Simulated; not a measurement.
Rock-salt SrSe, treated with r²SCAN+SOC (plane waves, PAW).

Run with plane-wave cutoff 560 eV, 10×10×10 k mesh, Fermi–Dirac smearing 0.01 eV, PAW data made under PBE.

The cell has the measured lattice: a = 6.234 Å, b = 6.234 Å, c = 6.234 Å, α = 90.00°, β = 90.00°, γ = 90.00°.

Q: Predict the band gap, smallest direct gap on the k points sampled and Γ–Γ gap.

A: 
- band gap = 2.50 eV (indirect)
- smallest direct gap on the k points sampled = 3.09 eV
- Γ–Γ gap = 3.62 eV

Note: cell and atoms aren't relaxed at this level (pressure 0.9 GPa).

The computed numbers hold no vibrational or temperature effects.

Cost on a shared machine: very roughly 80 core-seconds.
